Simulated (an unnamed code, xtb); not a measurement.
System: ch3ch2o radical, C2H5O, net charge 0, doublet state. SMILES: CC[O]

Atoms: C1, C2, O3, H4, H5, H6, H7, H8. Bonds: C1-C2, C1-H6, C1-H7, C1-H8, C2-O3, C2-H4, C2-H5.

Optimised bond lengths (Å) and angles (degrees) at several levels: GFN-FF with xtb; HF/def2-TZVP with the unnamed code; MP2/def2-TZVP with the unnamed code. HF and MP2 use an unrestricted reference. All three optimisations started from the Cs-symmetric B3LYP-D3(BJ)/def2-TZVP structure and kept its mirror plane, so the resulting structures may be saddle points rather than minima.

```json
[
 {"coordinate": "C1-C2", "GFN-FF": "1.522", "HF/def2-TZVP": "1.517", "MP2/def2-TZVP": "1.517"},
 {"coordinate": "C1-H6", "GFN-FF": "1.091", "HF/def2-TZVP": "1.085", "MP2/def2-TZVP": "1.092"},
 {"coordinate": "C1-H7", "GFN-FF": "1.090", "HF/def2-TZVP": "1.084", "MP2/def2-TZVP": "1.090"},
 {"coordinate": "C2-O3", "GFN-FF": "1.307", "HF/def2-TZVP": "1.383", "MP2/def2-TZVP": "1.378"},
 {"coordinate": "C2-H4", "GFN-FF": "1.100", "HF/def2-TZVP": "1.088", "MP2/def2-TZVP": "1.100"},
 {"coordinate": "C2-C1-H6", "GFN-FF": "112.4", "HF/def2-TZVP": "110.4", "MP2/def2-TZVP": "110.6"},
 {"coordinate": "C2-C1-H7", "GFN-FF": "110.3", "HF/def2-TZVP": "110.6", "MP2/def2-TZVP": "110.4"}
]
```
